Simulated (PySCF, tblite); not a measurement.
# C4H12P+: deprotonation, NMR shifts, part 2 of 4

tblite 0.8.0 and PySCF 2.14.0. Atoms count from 0. Earlier steps stand in the parts before.

### 10 Relaxing the molecule with GFN2-xTB

This step treats C₄H₁₁P, `C=[P@H](C)CC`.

The job: settings as JSON, then the geometry in Å.

```
{"job": {"kind": "relax", "xc": "GFN2-xTB", "basis": "xTB"}, "charge": 0, "multiplicity": 1}
C      2.245500    -0.301500     0.091300
C      0.870100    -0.844000    -0.367900
P     -0.522000    -0.013600     0.389000
C     -2.085100    -0.759800    -0.142000
C     -0.540900     1.745900     0.013900
H      2.362400     0.745300    -0.230800
H      3.033500    -0.882900    -0.371400
H      2.370900    -0.341400     1.192500
H      0.781000    -1.923300    -0.075300
H      0.738000    -0.793400    -1.433500
H     -0.444400    -0.134700     1.780700
H     -2.197700    -0.701500    -1.213700
H     -2.941400    -0.267500     0.381200
H     -1.395400     2.232500     0.469200
H     -0.605900     1.901800    -1.087300
H      0.378500     2.217600     0.397900
```

Log:

```text
step      E/eV     max force
  0    -451.55985    5.344
  1    -451.96907    1.549
  2    -452.03524    1.092
  3    -452.07822    0.745
  4    -452.11292    0.518
  5    -452.12841    0.346
  6    -452.13683    0.232
  7    -452.14658    0.309
  8    -452.15873    0.398
  9    -452.17254    0.403
 10    -452.18690    0.268
 11    -452.20100    0.278
 12    -452.21595    0.360
 13    -452.23086    0.375
 14    -452.23964    0.232
 15    -452.24587    0.163
 16    -452.25203    0.226
 17    -452.25755    0.280
 18    -452.26288    0.236
 19    -452.26645    0.120
 20    -452.26842    0.105
 21    -452.26983    0.108
 22    -452.27136    0.111
 23    -452.27270    0.086
 24    -452.27365    0.069
 25    -452.27442    0.085
 26    -452.27535    0.111
 27    -452.27633    0.098
 28    -452.27709    0.060
 29    -452.27761    0.049
 30    -452.27805    0.049
 31    -452.27848    0.055
 32    -452.27891    0.049
 33    -452.27933    0.054
 34    -452.27981    0.051
 35    -452.28030    0.057
 36    -452.28070    0.042
 37    -452.28093    0.034
 38    -452.28107    0.031
 39    -452.28120    0.025
 40    -452.28132    0.027
 41    -452.28141    0.026
 42    -452.28150    0.025
 43    -452.28159    0.021
 44    -452.28169    0.022
 45    -452.28178    0.021
 46    -452.28185    0.021
 47    -452.28192    0.021
 48    -452.28201    0.026
 49    -452.28212    0.029
 50    -452.28224    0.030
 51    -452.28231    0.018
 52    -452.28237    0.018
 53    -452.28241    0.015
 54    -452.28245    0.016
 55    -452.28247    0.012
 56    -452.28249    0.011
 57    -452.28251    0.011
 58    -452.28253    0.014
 59    -452.28257    0.020
 60    -452.28261    0.022
 61    -452.28265    0.017
 62    -452.28268    0.010
```

Step by step: (not every step is listed)

```
step  energy from step 0 (eV)  largest force (eV/Å)
   0                   0.0000                5.3442
   1                  -0.4092                1.5489
   2                  -0.4754                1.0916
   3                  -0.5184                0.7446
   4                  -0.5531                0.5184
   5                  -0.5686                0.3458
   6                  -0.5770                0.2322
   7                  -0.5867                0.3093
   8                  -0.5989                0.3975
  12                  -0.6561                0.3597
  16                  -0.6922                0.2263
  20                  -0.7086                0.1055
  24                  -0.7138                0.0687
  28                  -0.7172                0.0597
  32                  -0.7191                0.0488
  36                  -0.7209                0.0421
  40                  -0.7215                0.0266
  44                  -0.7218                0.0222
  48                  -0.7222                0.0256
  52                  -0.7225                0.0176
  56                  -0.7226                0.0114
  57                  -0.7227                0.0113
  58                  -0.7227                0.0143
  59                  -0.7227                0.0197
  60                  -0.7228                0.0215
  61                  -0.7228                0.0166
  62                  -0.7228                0.0100
```

Close pairs (by a distance rule), those that changed most:

```
  bond  before (Å)  after (Å)  change (Å)
 P2–C3       1.812      1.698      -0.113
 P2–C4       1.799      1.876      +0.077
 C1–P2       1.789      1.828      +0.039
C3–H12       1.118      1.089      -0.029
 C1–H8       1.122      1.093      -0.028
 C0–C1       1.548      1.522      -0.026
C4–H14       1.114      1.091      -0.023
 C0–H7       1.109      1.089      -0.020
```

The end geometry stands in the next job.

### 11 Infrared spectrum with GFN2-xTB

The job: settings as JSON, then the geometry in Å.

```
{"job": {"kind": "ir", "xc": "GFN2-xTB", "basis": "xTB"}, "charge": 0, "multiplicity": 1}
C      2.120687    -0.252097     0.072739
C      0.789003    -0.801063    -0.419304
P     -0.687034     0.007573     0.293198
C     -2.054956    -0.944397    -0.033714
C     -0.362650     1.839960     0.052607
H      2.291112     0.756112    -0.296510
H      2.936104    -0.881183    -0.279871
H      2.147559    -0.233893     1.160848
H      0.680558    -1.858827    -0.164294
H      0.710619    -0.717538    -1.507837
H     -0.436989    -0.030842     1.663529
H     -2.146606    -1.128755    -1.103758
H     -2.962316    -0.489039     0.360032
H     -1.217384     2.378685     0.463668
H     -0.304549     2.055004    -1.015490
H      0.543806     2.179957     0.548082
```

Log:

```text
mode    cm-1     km/mol
  1      43.7      1.82
  2     163.7      0.12
  3     180.6      0.56
  4     213.8      6.27
  5     229.3      1.71
  6     266.9      4.43
  7     288.8     12.56
  8     328.2      5.68
  9     619.4     55.56
 10     659.3      0.61
 11     720.5     40.62
 12     739.4     64.61
 13     760.0     74.04
 14     799.9     36.56
 15     809.3      7.12
 16     940.8     66.69
 17     989.1      7.02
 18     997.2     20.22
 19    1011.5      0.89
 20    1034.0    201.41
 21    1078.5     15.57
 22    1206.0      3.70
 23    1258.0      4.61
 24    1304.2      4.40
 25    1395.1      2.34
 26    1406.2      2.01
 27    1430.8      3.99
 28    1434.8      0.13
 29    1445.4      2.72
 30    1494.7      4.06
 31    1503.4      2.78
 32    2291.0    201.97
 33    2932.0     13.66
 34    2950.5     37.72
 35    2953.0     28.38
 36    2967.2     52.44
 37    2981.5     11.50
 38    2988.9     12.55
 39    3007.2     17.43
 40    3022.6     33.52
 41    3027.0     28.73
 42    3042.5     22.00
ZPE 352.397  H(298)-E 376.563  G(298)-E 269.659 kJ/mol  S 358.56 J/(mol K)
```

The strongest bands and the atoms that carry them (share of the mass-weighted mode):

```
cm⁻¹  km/mol                                  atoms
 619    55.6              C4 44 %, P2 14 %, C1 12 %
 720    40.6                       C1 30 %, P2 23 %
 739    64.6            H11 35 %, H12 21 %, C3 17 %
 760    74.0            H14 23 %, H15 16 %, P2 12 %
 941    66.7  H11 27 %, H10 19 %, H12 16 %, P2 12 %
1034   201.4   H10 33 %, P2 24 %, C3 13 %, H12 11 %
2291   202.0                               H10 97 %
2967    52.4                     H12 78 %, H11 11 %
```

### 12 Relaxing the molecule at PBE0-D3(BJ)/def2-SVP

This step treats C4H11P, `C=[P@H](C)CC`.

Settings changed since step 11:

```diff
@@ -1,2 +1,2 @@
-{"job": {"kind": "ir", "xc": "GFN2-xTB", "basis": "xTB"}, "charge": 0, "multiplicity": 1}
+{"job": {"xc": "PBE0", "basis": "def2-SVP", "d3": "d3bj", "grid": 1, "kind": "geom"}, "charge": 0, "multiplicity": 1}
 C      2.120687    -0.252097     0.072739
```

Log:

```text
step   0  E = -499.79595233  max force = 0.013313
step   1  E = -499.80020679  max force = 0.004587
step   2  E = -499.80070366  max force = 0.002508
step   3  E = -499.80091648  max force = 0.001805
step   4  E = -499.80094797  max force = 0.001020
step   5  E = -499.80095777  max force = 0.000175
optimisation converged
```

It took 76 s on 1 thread of AMD EPYC, shared host; peak memory 0.6 GiB.

Step by step:

```
step  energy from step 0 (eV)  largest force component (eV/Å)
   0                   0.0000                          0.6846
   1                  -0.1158                          0.2359
   2                  -0.1293                          0.1290
   3                  -0.1351                          0.0928
   4                  -0.1359                          0.0525
   5                  -0.1362                          0.0090
```

Close pairs (by a distance rule), those that changed most:

```
  bond  before (Å)  after (Å)  change (Å)
P2–H10       1.393      1.421      +0.028
 P2–C3       1.698      1.672      -0.027
 P2–C4       1.876      1.852      -0.024
C4–H15       1.088      1.102      +0.014
 C0–H5       1.087      1.100      +0.013
 C0–H7       1.089      1.101      +0.013
 C0–H6       1.089      1.100      +0.012
C4–H14       1.091      1.101      +0.010
```

The final coordinates are the input of the step that follows.

```
                         at the end point                value
  point group (found at 0.08 Å tolerance)                   C1
rotational constants (GHz, main isotopes)  5.575, 2.817, 2.080
                        dipole moment (D)                 3.11
```

### 13 Single point (C4H11P, C=[P@H](C)CC): M06-2X/ma-def2-TZVP

Geometry: PBE0-D3(BJ)/def2-SVP.

The job: settings as JSON, then the geometry in Å.

```
{"job": {"kind": "sp", "xc": "M06-2X", "basis": "ma-def2-TZVP", "grid": 3}, "charge": 0, "multiplicity": 1}
C      2.121180    -0.328418    -0.004397
C      0.742141    -0.858671    -0.361422
P     -0.701347     0.026119     0.335730
C     -2.131809    -0.635727    -0.220995
C     -0.244466     1.812636     0.160926
H      2.291238     0.683090    -0.401797
H      2.904040    -0.979144    -0.422311
H      2.273733    -0.290748     1.085774
H      0.607581    -1.904256    -0.045349
H      0.579911    -0.851083    -1.453244
H     -0.602567    -0.100592     1.748013
H     -2.221967    -0.799858    -1.298366
H     -3.048159    -0.426601     0.335397
H     -1.078785     2.410444     0.556512
H     -0.130484     2.051272    -0.908072
H      0.678861     2.077765     0.700043
```

Log:

```text
coarse grid: 54328 points
cycle   1  E = -500.2472499262  dE =  5.454e-01  |g| = 4.680e-01  |ddm| = 2.661e+00
cycle   2  E = -500.2502908544  dE = -3.041e-03  |g| = 4.543e-01  |ddm| = 1.485e+00
cycle   3  E = -500.3051393564  dE = -5.485e-02  |g| = 6.399e-02  |ddm| = 9.136e-01
cycle   4  E = -500.3060328045  dE = -8.934e-04  |g| = 3.045e-02  |ddm| = 8.850e-02
cycle   5  E = -500.3062681806  dE = -2.354e-04  |g| = 3.335e-03  |ddm| = 3.022e-02
cycle   6  E = -500.3062716463  dE = -3.466e-06  |g| = 8.620e-04  |ddm| = 7.835e-03
final grid: 183544 points
cycle   7  E = -500.3069794985  dE = -7.687e-06  |g| = 1.619e-03  |ddm| = 2.398e-02
cycle   8  E = -500.3069797385  dE = -2.400e-07  |g| = 1.240e-03  |ddm| = 3.961e-03
cycle   9  E = -500.3069801043  dE = -3.657e-07  |g| = 1.982e-04  |ddm| = 1.678e-03
cycle  10  E = -500.3069801136  dE = -9.315e-09  |g| = 8.824e-05  |ddm| = 4.555e-04
converged SCF energy = -500.3069801136
```

It took 63 s on 1 thread of AMD EPYC, shared host; peak memory 0.73 GiB.

### 14 Geometry optimisation with GFN2-xTB

This step treats C₄H₁₁P, `CC=[PH](C)C`.

The job: settings as JSON, then the geometry in Å.

```
{"job": {"kind": "relax", "xc": "GFN2-xTB", "basis": "xTB"}, "charge": 0, "multiplicity": 1}
C      2.245500    -0.301500     0.091300
C      0.870100    -0.844000    -0.367900
P     -0.522000    -0.013600     0.389000
C     -2.085100    -0.759800    -0.142000
C     -0.540900     1.745900     0.013900
H      2.362400     0.745300    -0.230800
H      3.033500    -0.882900    -0.371400
H      2.370900    -0.341400     1.192500
H      0.756300    -0.797500    -1.440000
H     -0.446900    -0.133400     1.792900
H     -2.087000    -1.839700     0.160100
H     -2.197700    -0.701500    -1.213700
H     -2.941400    -0.267500     0.381200
H     -1.395400     2.232500     0.469200
H     -0.605900     1.901800    -1.087300
H      0.378500     2.217600     0.397900
```

Log:

```text
step      E/eV     max force
  0    -451.62706    3.934
  1    -451.88278    0.983
  2    -451.93523    0.853
  3    -451.98604    0.620
  4    -452.01277    0.455
  5    -452.02583    0.348
  6    -452.03738    0.327
  7    -452.05029    0.332
  8    -452.06689    0.371
  9    -452.08447    0.372
 10    -452.10055    0.318
 11    -452.11234    0.249
 12    -452.12039    0.229
 13    -452.12951    0.288
 14    -452.13961    0.269
 15    -452.14812    0.213
 16    -452.15564    0.200
 17    -452.16321    0.259
 18    -452.17117    0.269
 19    -452.17715    0.182
 20    -452.17994    0.099
 21    -452.18148    0.081
 22    -452.18327    0.120
 23    -452.18564    0.156
 24    -452.18798    0.145
 25    -452.18976    0.098
 26    -452.19138    0.101
 27    -452.19348    0.139
 28    -452.19606    0.145
 29    -452.19855    0.151
 30    -452.20053    0.136
 31    -452.20250    0.126
 32    -452.20560    0.142
 33    -452.21028    0.157
 34    -452.21467    0.144
 35    -452.21781    0.152
 36    -452.22086    0.141
 37    -452.22371    0.151
 38    -452.22617    0.135
 39    -452.22788    0.085
 40    -452.22902    0.091
 41    -452.22999    0.076
 42    -452.23086    0.077
 43    -452.23201    0.068
 44    -452.23260    0.041
 45    -452.23286    0.045
 46    -452.23310    0.043
 47    -452.23344    0.051
 48    -452.23378    0.046
 49    -452.23407    0.038
 50    -452.23427    0.032
 51    -452.23445    0.039
 52    -452.23464    0.038
 53    -452.23479    0.032
 54    -452.23490    0.026
 55    -452.23499    0.030
 56    -452.23510    0.031
 57    -452.23523    0.026
 58    -452.23535    0.022
 59    -452.23543    0.023
 60    -452.23549    0.023
 61    -452.23555    0.023
 62    -452.23562    0.022
 63    -452.23572    0.023
 64    -452.23582    0.026
 65    -452.23590    0.021
 66    -452.23596    0.017
 67    -452.23601    0.015
 68    -452.23606    0.017
 69    -452.23610    0.019
 70    -452.23614    0.014
 71    -452.23617    0.012
 72    -452.23620    0.015
 73    -452.23623    0.019
 74    -452.23626    0.016
 75    -452.23628    0.010
 76    -452.23629    0.008
```

Step by step: (not every step is listed)

```
step  energy from step 0 (eV)  largest force (eV/Å)
   0                   0.0000                3.9339
   1                  -0.2557                0.9828
   2                  -0.3082                0.8531
   3                  -0.3590                0.6201
   4                  -0.3857                0.4548
   5                  -0.3988                0.3484
   6                  -0.4103                0.3274
   7                  -0.4232                0.3321
   8                  -0.4398                0.3713
  14                  -0.5126                0.2687
  20                  -0.5529                0.0990
  26                  -0.5643                0.1005
  32                  -0.5785                0.1422
  38                  -0.5991                0.1351
  44                  -0.6055                0.0412
  50                  -0.6072                0.0318
  56                  -0.6080                0.0314
  62                  -0.6086                0.0216
  68                  -0.6090                0.0172
  71                  -0.6091                0.0124
  72                  -0.6091                0.0154
  73                  -0.6092                0.0190
  74                  -0.6092                0.0162
  75                  -0.6092                0.0104
  76                  -0.6092                0.0078
```

Distances of close pairs at the start and the end, largest changes first:

```
  bond  before (Å)  after (Å)  change (Å)
 P2–C4       1.799      1.887      +0.088
 C1–P2       1.789      1.708      -0.081
C3–H10       1.121      1.088      -0.034
 C0–C1       1.548      1.515      -0.033
C3–H12       1.118      1.088      -0.029
C4–H14       1.114      1.090      -0.024
 C0–H7       1.109      1.091      -0.018
 P2–H9       1.411      1.395      -0.016
```

The end geometry stands in the next job.

### 15 Infrared spectrum with GFN2-xTB

The job: settings as JSON, then the geometry in Å.

```
{"job": {"kind": "ir", "xc": "GFN2-xTB", "basis": "xTB"}, "charge": 0, "multiplicity": 1}
C      2.316138    -0.454045     0.059824
C      0.915054    -0.895197    -0.312758
P     -0.374801     0.079580     0.237313
C     -1.949592    -0.711930    -0.203497
C     -0.810658     1.911687     0.119355
H      2.724153     0.338210    -0.572764
H      2.983445    -1.312360    -0.019266
H      2.333856    -0.105770     1.093310
H      0.796910    -1.123447    -1.374100
H     -0.339209     0.028493     1.630590
H     -1.863385    -1.775316     0.008007
H     -2.135718    -0.571861    -1.267686
H     -2.766856    -0.274047     0.366729
H     -1.653321     2.172038     0.757247
H     -1.041961     2.165422    -0.915641
H      0.060874     2.488944     0.428310
```

Log:

```text
mode    cm-1     km/mol
  1      91.6      1.19
  2     114.5      1.95
  3     145.6      3.04
  4     175.4      0.96
  5     192.1      1.44
  6     249.7      0.10
  7     275.7      5.60
  8     337.5      5.93
  9     602.8     18.03
 10     630.6     80.58
 11     708.9     47.03
 12     740.3      6.53
 13     758.5     20.85
 14     809.6     50.67
 15     845.5     12.09
 16     887.5     56.48
 17     927.5    104.75
 18    1001.1    124.94
 19    1037.8     30.27
 20    1051.1     17.01
 21    1105.3     22.59
 22    1277.4      2.76
 23    1301.2      5.15
 24    1306.7      4.31
 25    1407.2      2.44
 26    1414.9      1.83
 27    1427.6      2.42
 28    1432.8      2.85
 29    1447.9      3.09
 30    1495.4      2.47
 31    1512.9      0.94
 32    2276.5    203.41
 33    2924.0     55.82
 34    2939.5     75.23
 35    2986.0      5.29
 36    2991.2     39.93
 37    2993.7      7.50
 38    2996.7     16.01
 39    2998.7     10.40
 40    3003.2     23.70
 41    3003.6     53.11
 42    3021.2      7.80
ZPE 351.983  H(298)-E 376.718  G(298)-E 268.099 kJ/mol  S 364.31 J/(mol K)
```

The strongest bands and the atoms that carry them (share of the mass-weighted mode):

```
cm⁻¹  km/mol                                 atoms
 631    80.6                      H8 29 %, H9 21 %
 888    56.5  H10 26 %, H11 20 %, H9 18 %, C3 14 %
 928   104.8            H9 22 %, P2 18 %, H12 14 %
1001   124.9             H8 26 %, H9 25 %, P2 14 %
2276   203.4                               H9 97 %
2924    55.8                               H8 88 %
2940    75.2                               H5 85 %
3004    53.1                               H6 85 %
```

### 16 Optimising the geometry at PBE0-D3(BJ)/def2-SVP

This step treats C4H11P, `CC=[PH](C)C`.

Settings changed since step 15:

```diff
@@ -1,2 +1,2 @@
-{"job": {"kind": "ir", "xc": "GFN2-xTB", "basis": "xTB"}, "charge": 0, "multiplicity": 1}
+{"job": {"xc": "PBE0", "basis": "def2-SVP", "d3": "d3bj", "grid": 1, "kind": "geom"}, "charge": 0, "multiplicity": 1}
 C      2.316138    -0.454045     0.059824
```

Log:

```text
step   0  E = -499.79231040  max force = 0.020210
step   1  E = -499.79827388  max force = 0.005012
step   2  E = -499.79893267  max force = 0.003117
step   3  E = -499.79917473  max force = 0.002456
step   4  E = -499.79925271  max force = 0.001462
step   5  E = -499.79927225  max force = 0.000236
step   6  E = -499.79927252  max force = 0.000054
optimisation converged
```

Run time: 85 s. Hardware: 1 thread of AMD EPYC, shared host; peak memory 0.6 GiB.

Step by step:

```
step  energy from step 0 (eV)  largest force component (eV/Å)
   0                   0.0000                          1.0392
   1                  -0.1623                          0.2577
   2                  -0.1802                          0.1603
   3                  -0.1868                          0.1263
   4                  -0.1889                          0.0752
   5                  -0.1894                          0.0121
   6                  -0.1894                          0.0028
```

Distances of close pairs at the start and the end, largest changes first:

```
  bond  before (Å)  after (Å)  change (Å)
 C1–P2       1.708      1.670      -0.037
 P2–H9       1.395      1.428      +0.033
 P2–C4       1.887      1.856      -0.031
 C0–H5       1.093      1.109      +0.016
 C0–H7       1.091      1.105      +0.015
C4–H13       1.088      1.103      +0.014
 C0–H6       1.090      1.104      +0.014
 C0–C1       1.515      1.502      -0.013
```

The final coordinates are the input of the step that follows.

```
                         at the end point                value
  point group (found at 0.08 Å tolerance)                   C1
rotational constants (GHz, main isotopes)  5.807, 2.571, 1.967
                        dipole moment (D)                 2.84
```

### 17 Single point (C₄H₁₁P, CC=[PH](C)C): M06-2X/ma-def2-TZVP

Geometry: PBE0-D3(BJ)/def2-SVP.

The job: settings as JSON, then the geometry in Å.

```
{"job": {"kind": "sp", "xc": "M06-2X", "basis": "ma-def2-TZVP", "grid": 3}, "charge": 0, "multiplicity": 1}
C      2.353552    -0.316145    -0.020580
C      0.943250    -0.606097    -0.448585
P     -0.393544     0.055033     0.303691
C     -1.915017    -0.824110    -0.163425
C     -0.906570     1.833600     0.174421
H      2.840896     0.535498    -0.537253
H      3.005449    -1.192193    -0.183850
H      2.409361    -0.093051     1.060500
H      0.755267    -0.988361    -1.457499
H     -0.284955    -0.018299     1.725727
H     -1.817566    -1.883929     0.103780
H     -2.033092    -0.743148    -1.254303
H     -2.797155    -0.385076     0.322562
H     -1.759602     2.068633     0.832223
H     -1.167962     2.060192    -0.870742
H     -0.050363     2.463418     0.458660
```

Log:

```text
coarse grid: 54328 points
cycle   1  E = -500.2448461388  dE =  5.473e-01  |g| = 4.620e-01  |ddm| = 2.659e+00
cycle   2  E = -500.2410736705  dE =  3.772e-03  |g| = 4.777e-01  |ddm| = 1.173e+00
cycle   3  E = -500.3010949098  dE = -6.002e-02  |g| = 7.079e-02  |ddm| = 7.903e-01
cycle   4  E = -500.3022049540  dE = -1.110e-03  |g| = 3.069e-02  |ddm| = 1.066e-01
cycle   5  E = -500.3024429631  dE = -2.380e-04  |g| = 3.649e-03  |ddm| = 3.536e-02
cycle   6  E = -500.3024469193  dE = -3.956e-06  |g| = 9.967e-04  |ddm| = 1.255e-02
final grid: 183544 points
cycle   7  E = -500.3033343814  dE = -8.169e-06  |g| = 1.772e-03  |ddm| = 2.086e-02
cycle   8  E = -500.3033345861  dE = -2.047e-07  |g| = 1.515e-03  |ddm| = 3.809e-03
cycle   9  E = -500.3033351386  dE = -5.525e-07  |g| = 2.328e-04  |ddm| = 1.770e-03
cycle  10  E = -500.3033351506  dE = -1.202e-08  |g| = 1.136e-04  |ddm| = 3.867e-04
cycle  11  E = -500.3033351540  dE = -3.421e-09  |g| = 2.763e-05  |ddm| = 1.506e-04
converged SCF energy = -500.3033351540
```

It took 72 s on 1 thread of AMD EPYC, shared host; peak memory 0.73 GiB.

(Continued in part 3 of 4.)
